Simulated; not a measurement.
Species: sum formula SiCl$_{2}$F, charge 0, multiplicity 2. It need not be the lowest isomer of its formula. SMILES: F[Si](Cl)Cl
Geometry: optimised at B3LYP-D3(BJ)/def2-TZVP.


Wanted: enthalpy of formation at 298 K (from the atomisation energy, B3LYP-D3(BJ)/def2-TZVP harmonic zero-point and thermal terms from the program, and the atoms' enthalpies of formation in the G2/97 table, which holds older values for B and Si; no spin-orbit terms, and no core term in the frozen-core levels), in eV. Correlated levels leave the core frozen unless marked. Open shells are spin-unrestricted. No spin-orbit coupling. No relativistic terms. The coupled-cluster limit lacks core correlation, which all-electron functionals hold. CBS marks a two-point X^-3 extrapolation of the correlation energy; Hartree-Fock from the larger set. [CCSD(T)-MP2]/basis is that difference in the basis named.

```json
[
 {"level": "HF/6-31G*", "program": "unnamed code", "enthalpy of formation at 298 K (eV)": "-1.48", "minus last row": "4.26"},
 {"level": "PBE/def2-TZVPD", "program": "unnamed code", "enthalpy of formation at 298 K (eV)": "-5.98", "minus last row": "-0.24"},
 {"level": "PBE-D3(BJ)/def2-TZVPD", "program": "unnamed code + dftd3", "enthalpy of formation at 298 K (eV)": "-6.09", "minus last row": "-0.35"},
 {"level": "BLYP-D4/def2-TZVPD", "program": "unnamed code + dftd4", "enthalpy of formation at 298 K (eV)": "-5.54", "minus last row": "0.20"},
 {"level": "BLYP/def2-TZVPD", "program": "unnamed code", "enthalpy of formation at 298 K (eV)": "-5.26", "minus last row": "0.48"},
 {"level": "r2SCAN/def2-TZVPD", "program": "unnamed code", "enthalpy of formation at 298 K (eV)": "-6.00", "minus last row": "-0.26"},
 {"level": "r2SCAN-D3(BJ)/def2-TZVPD", "program": "unnamed code + dftd3", "enthalpy of formation at 298 K (eV)": "-6.03", "minus last row": "-0.29"},
 {"level": "r2SCAN-D4/def2-TZVPD", "program": "unnamed code + dftd4", "enthalpy of formation at 298 K (eV)": "-6.03", "minus last row": "-0.29"},
 {"level": "B3LYP-D4/def2-TZVPD", "program": "unnamed code + dftd4", "enthalpy of formation at 298 K (eV)": "-5.46", "minus last row": "0.28"},
 {"level": "BHLYP-D4/def2-TZVPD", "program": "unnamed code + dftd4", "enthalpy of formation at 298 K (eV)": "-4.97", "minus last row": "0.77"},
 {"level": "r2SCAN0/def2-TZVPD", "program": "unnamed code", "enthalpy of formation at 298 K (eV)": "-5.58", "minus last row": "0.16"},
 {"level": "CAM-B3LYP-D4/def2-TZVPD", "program": "unnamed code + dftd4", "enthalpy of formation at 298 K (eV)": "-5.55", "minus last row": "0.19"},
 {"level": "LC-wPBE-D4/def2-TZVPD", "program": "unnamed code + dftd4", "enthalpy of formation at 298 K (eV)": "-5.75", "minus last row": "-0.01"},
 {"level": "wB97M-V/def2-TZVPD", "program": "unnamed code", "enthalpy of formation at 298 K (eV)": "-5.74", "minus last row": "0.00"},
 {"level": "B2GP-PLYP-D4/def2-TZVPD", "program": "unnamed code + dftd4", "enthalpy of formation at 298 K (eV)": "-5.53", "minus last row": "0.21"},
 {"level": "RPA@PBE/cc-pV(Q+d)Z", "program": "unnamed code", "enthalpy of formation at 298 K (eV)": "-4.26", "minus last row": "1.48"},
 {"level": "MP2/6-31G*", "program": "unnamed code", "enthalpy of formation at 298 K (eV)": "-4.80", "minus last row": "0.94"},
 {"level": "CCSD/6-31G", "program": "unnamed code", "enthalpy of formation at 298 K (eV)": "-0.32", "minus last row": "5.42"},
 {"level": "CCSD/6-31G*", "program": "unnamed code", "enthalpy of formation at 298 K (eV)": "-3.95", "minus last row": "1.79"},
 {"level": "CCSD/cc-pV(T+d)Z", "program": "unnamed code", "enthalpy of formation at 298 K (eV)": "-4.77", "minus last row": "0.97"},
 {"level": "RI-MP2/CBS(cc-pV(T+d)Z,cc-pV(Q+d)Z)+[CCSD(T)-MP2]/cc-pV(T+d)Z", "program": "unnamed code", "enthalpy of formation at 298 K (eV)": "-5.74", "minus last row": "0.00"}
]
```
